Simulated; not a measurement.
## Molecular dynamics of C$_{2}$H, charge +1

The input (input.yaml):

```yaml
crystal:
  periodic: [false, false, false]
  atoms:
    - { symbol: C, position_ang: [0.500989, -1.099856, 0.155643] }
    - { symbol: C, position_ang: [-0.207914, -0.000925, -0.107582] }
    - { symbol: H, position_ang: [-0.293086, 1.100781, -0.04805] }
total_charge: 1
basis:
  gaussian: { orbitals: def2-SVPD }
hamiltonian:
  xc: pbe0
  dispersion: d4
md:
  timestep: 4.0
  n_steps: 40
  ensemble: nve
  temperature: 400.0
  initial_velocities: maxwell_boltzmann
  seed: 235743
scf:
  lower_state_search: "off"
```

Run as:

```bash
$ dft run input.yaml --threads 1 --pin off --max-ram 2048MiB --backend cpu --events-out ev --progress --plain --runs-dir out
```

It starts from a relaxed structure.

Output, in part (step lines, the closing report, with atoms numbered from 0; the dipole of an ion depends on the origin):

```
md step     0: t =     0.00 fs  T =   400.0 K  F+E_penalty+E_count = -2067.10861802 eV  E_kin = 0.051704 eV  conserved = -2067.05691402 eV  (18 SCF iters)
md step     8: t =    32.00 fs  T = 3915109.6 K  F+E_penalty+E_count = -2023.77384198 eV  E_kin = 506.067059 eV  conserved = -1517.70678341 eV  (89 SCF iters)
md step     9: t =    36.00 fs  T = 7703721.8 K  F+E_penalty+E_count = -2054.74191276 eV  E_kin = 995.783072 eV  conserved = -1058.95884063 eV  (166 SCF iters)
md step    10: t =    40.00 fs  T = 7704588.5 K  F+E_penalty+E_count = -2054.85257910 eV  E_kin = 995.895106 eV  conserved = -1058.95747299 eV  (48 SCF iters)
md step    11: t =    44.00 fs  T = 7704985.1 K  F+E_penalty+E_count = -2054.90102178 eV  E_kin = 995.946368 eV  conserved = -1058.95465348 eV  (36 SCF iters)
md step    12: t =    48.00 fs  T = 7705197.5 K  F+E_penalty+E_count = -2054.92759107 eV  E_kin = 995.973815 eV  conserved = -1058.95377646 eV  (31 SCF iters)
md step    13: t =    52.00 fs  T = 7705329.7 K  F+E_penalty+E_count = -2054.94433179 eV  E_kin = 995.990907 eV  conserved = -1058.95342509 eV  (30 SCF iters)
md step    14: t =    56.00 fs  T = 7705420.0 K  F+E_penalty+E_count = -2054.95583962 eV  E_kin = 996.002581 eV  conserved = -1058.95325853 eV  (24 SCF iters)
[... lines left out ...]
md step    37: t =   148.00 fs  T = 7705797.7 K  F+E_penalty+E_count = -2055.00441178 eV  E_kin = 996.051402 eV  conserved = -1058.95300940 eV  (7 SCF iters)
md step    38: t =   152.00 fs  T = 7705801.1 K  F+E_penalty+E_count = -2055.00485612 eV  E_kin = 996.051847 eV  conserved = -1058.95300915 eV  (7 SCF iters)
md step    39: t =   156.00 fs  T = 7705804.4 K  F+E_penalty+E_count = -2055.00527216 eV  E_kin = 996.052263 eV  conserved = -1058.95300894 eV  (7 SCF iters)
md step    40: t =   160.00 fs  T = 7705807.4 K  F+E_penalty+E_count = -2055.00566252 eV  E_kin = 996.052654 eV  conserved = -1058.95300874 eV  (7 SCF iters)
Total energy: -2055.00569503 eV, -75.5200663594 hartree
Atom 0 at    81.850676   -34.509364    39.076204 Å, force     0.000042    -0.000014     0.000021 eV/Å
Atom 1 at   -79.130757     5.139065   -40.430931 Å, force    -0.000042     0.000005    -0.000021 eV/Å
Atom 2 at   -29.210566   337.951155    16.667123 Å, force    -0.000000     0.000010     0.000001 eV/Å
Dipole moment:    -6.485603    74.869175     3.684993 e Å
```

The steps, from the saved trajectory:

```json
{"time (fs)": "0", "T (K)": "400", "potential energy less start (eV)": "0.000", "conserved less start (meV/atom)": "0.00"}
{"time (fs)": "4", "T (K)": "283", "potential energy less start (eV)": "0.028", "conserved less start (meV/atom)": "4.20"}
{"time (fs)": "8", "T (K)": "535", "potential energy less start (eV)": "0.118", "conserved less start (meV/atom)": "45.17"}
{"time (fs)": "12", "T (K)": "40", "potential energy less start (eV)": "0.849", "conserved less start (meV/atom)": "267.49"}
{"time (fs)": "16", "T (K)": "44", "potential energy less start (eV)": "0.305", "conserved less start (meV/atom)": "86.28"}
{"time (fs)": "20", "T (K)": "242", "potential energy less start (eV)": "1.149", "conserved less start (meV/atom)": "376.35"}
{"time (fs)": "24", "T (K)": "4090", "potential energy less start (eV)": "0.073", "conserved less start (meV/atom)": "183.32"}
{"time (fs)": "28", "T (K)": "661598", "potential energy less start (eV)": "10.022", "conserved less start (meV/atom)": "31829.51"}
{"time (fs)": "32", "T (K)": "3915110", "potential energy less start (eV)": "43.335", "conserved less start (meV/atom)": "183116.71"}
{"time (fs)": "36", "T (K)": "7703722", "potential energy less start (eV)": "12.367", "conserved less start (meV/atom)": "336032.69"}
{"time (fs)": "40", "T (K)": "7704589", "potential energy less start (eV)": "12.256", "conserved less start (meV/atom)": "336033.15"}
{"time (fs)": "44", "T (K)": "7704985", "potential energy less start (eV)": "12.208", "conserved less start (meV/atom)": "336034.09"}
{"time (fs)": "48", "T (K)": "7705197", "potential energy less start (eV)": "12.181", "conserved less start (meV/atom)": "336034.38"}
{"time (fs)": "52", "T (K)": "7705330", "potential energy less start (eV)": "12.164", "conserved less start (meV/atom)": "336034.50"}
{"time (fs)": "56", "T (K)": "7705420", "potential energy less start (eV)": "12.153", "conserved less start (meV/atom)": "336034.55"}
{"time (fs)": "60", "T (K)": "7705486", "potential energy less start (eV)": "12.144", "conserved less start (meV/atom)": "336034.58"}
{"time (fs)": "64", "T (K)": "7705536", "potential energy less start (eV)": "12.138", "conserved less start (meV/atom)": "336034.60"}
{"time (fs)": "68", "T (K)": "7705575", "potential energy less start (eV)": "12.133", "conserved less start (meV/atom)": "336034.61"}
{"time (fs)": "72", "T (K)": "7705606", "potential energy less start (eV)": "12.129", "conserved less start (meV/atom)": "336034.62"}
{"time (fs)": "76", "T (K)": "7705632", "potential energy less start (eV)": "12.126", "conserved less start (meV/atom)": "336034.62"}
{"time (fs)": "80", "T (K)": "7705654", "potential energy less start (eV)": "12.123", "conserved less start (meV/atom)": "336034.62"}
{"time (fs)": "84", "T (K)": "7705673", "potential energy less start (eV)": "12.120", "conserved less start (meV/atom)": "336034.63"}
{"time (fs)": "88", "T (K)": "7705689", "potential energy less start (eV)": "12.118", "conserved less start (meV/atom)": "336034.63"}
{"time (fs)": "92", "T (K)": "7705703", "potential energy less start (eV)": "12.116", "conserved less start (meV/atom)": "336034.63"}
{"time (fs)": "96", "T (K)": "7705715", "potential energy less start (eV)": "12.115", "conserved less start (meV/atom)": "336034.63"}
{"time (fs)": "100", "T (K)": "7705726", "potential energy less start (eV)": "12.114", "conserved less start (meV/atom)": "336034.63"}
{"time (fs)": "104", "T (K)": "7705735", "potential energy less start (eV)": "12.112", "conserved less start (meV/atom)": "336034.63"}
{"time (fs)": "108", "T (K)": "7705744", "potential energy less start (eV)": "12.111", "conserved less start (meV/atom)": "336034.63"}
{"time (fs)": "112", "T (K)": "7705752", "potential energy less start (eV)": "12.110", "conserved less start (meV/atom)": "336034.63"}
{"time (fs)": "116", "T (K)": "7705759", "potential energy less start (eV)": "12.109", "conserved less start (meV/atom)": "336034.63"}
{"time (fs)": "120", "T (K)": "7705765", "potential energy less start (eV)": "12.108", "conserved less start (meV/atom)": "336034.63"}
{"time (fs)": "124", "T (K)": "7705771", "potential energy less start (eV)": "12.108", "conserved less start (meV/atom)": "336034.63"}
{"time (fs)": "128", "T (K)": "7705776", "potential energy less start (eV)": "12.107", "conserved less start (meV/atom)": "336034.63"}
{"time (fs)": "132", "T (K)": "7705781", "potential energy less start (eV)": "12.106", "conserved less start (meV/atom)": "336034.63"}
{"time (fs)": "136", "T (K)": "7705786", "potential energy less start (eV)": "12.106", "conserved less start (meV/atom)": "336034.63"}
{"time (fs)": "140", "T (K)": "7705790", "potential energy less start (eV)": "12.105", "conserved less start (meV/atom)": "336034.63"}
{"time (fs)": "144", "T (K)": "7705794", "potential energy less start (eV)": "12.105", "conserved less start (meV/atom)": "336034.63"}
{"time (fs)": "148", "T (K)": "7705798", "potential energy less start (eV)": "12.104", "conserved less start (meV/atom)": "336034.63"}
{"time (fs)": "152", "T (K)": "7705801", "potential energy less start (eV)": "12.104", "conserved less start (meV/atom)": "336034.63"}
{"time (fs)": "156", "T (K)": "7705804", "potential energy less start (eV)": "12.103", "conserved less start (meV/atom)": "336034.63"}
{"time (fs)": "160", "T (K)": "7705807", "potential energy less start (eV)": "12.103", "conserved less start (meV/atom)": "336034.63"}
```

The run went to its last step. The conserved energy changed by up to 340000 meV per atom, so the integration failed: the time step of 4 fs is too long for the fastest motions that this run met, and the later frames carry no physical meaning.

Parted: C1–C2 1.33 → 183.87 Å, C2–H3 1.11 → 341.34 Å. It ends as C + C + H (total charge +1). Pairs count as bonded within 1.25 times the sum of covalent radii (0.12 Å more for H–H).

Last frame:

```xyz
3
Properties=species:S:1:pos:R:3
C 81.851 -34.509 39.076
C -79.131 5.139 -40.431
H -29.211 337.951 16.667
```

The run took 9.7 s on 1 thread of Arm Neoverse V2 (shared host), peak memory 0.084 GiB.
